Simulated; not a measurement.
Born–Oppenheimer molecular dynamics of CH$_{5}$Al (7 atoms, charge 0, multiplicity 1). It starts from a relaxed structure.

Computed with RKS PBE0-D4/STO-3G.

* ensemble: NVT, Langevin thermostat
* time step: 0.5 fs
* steps asked: 266
* set temperature: 700 K
* friction: 0.02 /fs
* masses: H 10 u
* seed: 124443

Frames 5 fs apart, positions in Å, forces in eV/Å.

Velocities at 35 fs (Å/ps):

```
C 1.42 -0.29 -13.47
Al -4.18 -1.61 -5.75
H 0.06 -2.23 -8.26
H 1.97 14.03 2.05
H 1.97 -7.79 1.33
H -4.57 -7.96 3.97
H -0.76 -6.61 0.81
```

```xyz
7
Properties=species:S:1:pos:R:3:forces:R:3 time_fs=35 energy_less_start_eV=0.314 T=489
C -0.464 -0.639 -0.518 -2.22 -0.18 -0.82
Al 0.516 0.672 0.498 0.59 0.03 -0.66
H -1.169 -1.261 0.062 0.15 0.41 0.28
H -1.155 -0.284 -1.398 2.07 -0.50 1.69
H 0.251 -1.394 -0.882 -0.06 0.43 -0.53
H 0.137 1.443 1.755 -0.12 -0.39 -0.44
H 1.897 0.846 -0.130 -0.42 0.19 0.47
7
Properties=species:S:1:pos:R:3:forces:R:3 time_fs=40 energy_less_start_eV=0.289 T=482
C -0.468 -0.639 -0.570 -0.77 -0.64 0.92
Al 0.498 0.676 0.457 0.57 -0.01 0.14
H -1.157 -1.247 0.044 -0.04 0.51 0.09
H -1.126 -0.212 -1.372 1.18 -0.66 0.24
H 0.260 -1.426 -0.891 -0.58 1.06 -0.76
H 0.100 1.408 1.766 0.04 -0.56 -1.02
H 1.902 0.824 -0.118 -0.40 0.29 0.39
7
Properties=species:S:1:pos:R:3:forces:R:3 time_fs=45 energy_less_start_eV=0.322 T=517
C -0.488 -0.663 -0.585 1.76 0.63 1.51
Al 0.483 0.685 0.424 0.36 -0.57 0.56
H -1.155 -1.214 0.036 -1.13 -0.43 0.66
H -1.058 -0.143 -1.340 -0.09 -0.47 -1.05
H 0.262 -1.418 -0.909 -0.72 0.85 -0.76
H 0.063 1.364 1.764 0.12 -0.44 -1.18
H 1.898 0.800 -0.113 -0.30 0.42 0.26
7
Properties=species:S:1:pos:R:3:forces:R:3 time_fs=50 energy_less_start_eV=0.295 T=536
C -0.490 -0.678 -0.571 1.20 2.62 0.56
Al 0.474 0.683 0.400 0.25 -0.97 0.73
H -1.176 -1.196 0.035 -1.43 -0.87 0.78
H -1.002 -0.083 -1.333 -0.12 -0.92 -0.54
H 0.250 -1.368 -0.940 0.04 -0.33 -0.86
H 0.037 1.299 1.727 -0.01 -0.03 -0.68
H 1.883 0.800 -0.094 0.07 0.50 0.00
7
Properties=species:S:1:pos:R:3:forces:R:3 time_fs=55 energy_less_start_eV=0.264 T=686
C -0.475 -0.667 -0.539 -0.97 1.84 0.20
Al 0.477 0.686 0.389 0.20 -1.38 0.11
H -1.248 -1.194 0.050 0.42 0.12 -0.58
H -0.954 -0.057 -1.343 -0.07 -1.08 0.22
H 0.243 -1.326 -0.990 0.10 -0.79 -0.41
H 0.021 1.242 1.654 -0.47 0.73 0.79
H 1.856 0.833 -0.079 0.80 0.57 -0.33
7
Properties=species:S:1:pos:R:3:forces:R:3 time_fs=60 energy_less_start_eV=0.533 T=476
C -0.485 -0.628 -0.499 -0.57 -1.31 -1.30
Al 0.482 0.696 0.371 -0.02 -1.24 0.11
H -1.317 -1.186 0.080 1.77 0.94 -1.44
H -0.919 -0.045 -1.341 -0.58 -0.63 0.31
H 0.251 -1.304 -1.049 -1.44 0.37 1.19
H -0.012 1.206 1.596 -0.76 1.21 1.80
H 1.825 0.891 -0.082 1.59 0.66 -0.67
7
Properties=species:S:1:pos:R:3:forces:R:3 time_fs=65 energy_less_start_eV=0.562 T=399
C -0.497 -0.630 -0.493 0.38 -1.09 -1.34
Al 0.492 0.702 0.349 -0.41 -1.00 0.80
H -1.335 -1.150 0.093 1.71 0.56 -1.41
H -0.899 -0.053 -1.330 -1.10 -0.10 -0.14
H 0.248 -1.274 -1.084 -1.62 0.04 1.59
H -0.042 1.199 1.593 -0.44 0.96 1.18
H 1.828 0.953 -0.107 1.47 0.62 -0.67
7
Properties=species:S:1:pos:R:3:forces:R:3 time_fs=70 energy_less_start_eV=0.435 T=421
C -0.500 -0.647 -0.529 1.05 0.72 1.04
Al 0.499 0.704 0.330 -0.39 -0.63 1.41
H -1.313 -1.089 0.073 0.73 -0.36 -0.76
H -0.878 -0.069 -1.317 -1.81 0.92 -1.70
H 0.221 -1.250 -1.062 -0.25 -1.45 0.42
H -0.073 1.212 1.623 0.15 0.40 -0.10
H 1.856 1.007 -0.151 0.53 0.41 -0.32
7
Properties=species:S:1:pos:R:3:forces:R:3 time_fs=75 energy_less_start_eV=0.391 T=611
C -0.483 -0.658 -0.547 0.56 3.16 0.53
Al 0.494 0.709 0.335 0.81 -0.19 0.87
H -1.276 -1.058 0.038 -0.56 -1.09 0.25
H -0.882 -0.060 -1.343 -1.04 0.13 -0.94
H 0.215 -1.275 -1.018 0.84 -2.24 -0.59
H -0.108 1.213 1.641 0.37 0.21 -0.49
H 1.895 1.072 -0.213 -0.98 0.02 0.36
7
Properties=species:S:1:pos:R:3:forces:R:3 time_fs=80 energy_less_start_eV=0.316 T=652
C -0.445 -0.621 -0.549 -0.31 1.51 -1.34
Al 0.504 0.697 0.341 1.88 1.22 1.25
H -1.239 -1.067 0.003 -0.77 -0.67 0.56
H -0.904 -0.041 -1.382 0.10 -0.84 0.18
H 0.213 -1.354 -0.965 0.26 -0.87 -0.54
H -0.131 1.198 1.664 0.65 -0.01 -0.91
H 1.929 1.135 -0.255 -1.82 -0.34 0.82
7
Properties=species:S:1:pos:R:3:forces:R:3 time_fs=85 energy_less_start_eV=0.450 T=471
C -0.418 -0.565 -0.554 -0.90 -3.61 -1.91
Al 0.526 0.684 0.343 2.10 2.25 1.90
H -1.218 -1.119 -0.039 0.01 0.66 0.34
H -0.922 -0.048 -1.394 0.37 -0.66 -0.13
H 0.217 -1.440 -0.929 -0.78 1.75 -0.13
H -0.145 1.157 1.666 0.83 -0.01 -0.92
H 1.915 1.171 -0.273 -1.62 -0.40 0.86
7
Properties=species:S:1:pos:R:3:forces:R:3 time_fs=90 energy_less_start_eV=0.403 T=578
C -0.404 -0.562 -0.585 -0.88 -4.35 -0.31
Al 0.557 0.677 0.367 0.78 1.07 0.87
H -1.206 -1.150 -0.070 0.26 1.36 0.22
H -0.916 -0.075 -1.421 0.38 -0.47 -0.59
H 0.211 -1.490 -0.884 -0.54 2.20 -0.63
H -0.109 1.108 1.651 0.49 0.25 -0.05
H 1.853 1.188 -0.260 -0.48 -0.06 0.49
```

Of the whole run (133 fs, mean temperature of the second half 599 K): The mean temperature of the second half is 14 % below the set value. A run of 0.13 ps of so small a system gives no equilibrium averages. Limits of this set-up: minimal basis.

Run time: 2.7 min on 1 thread of Arm Neoverse V1 (shared host), peak memory 0.074 GiB.
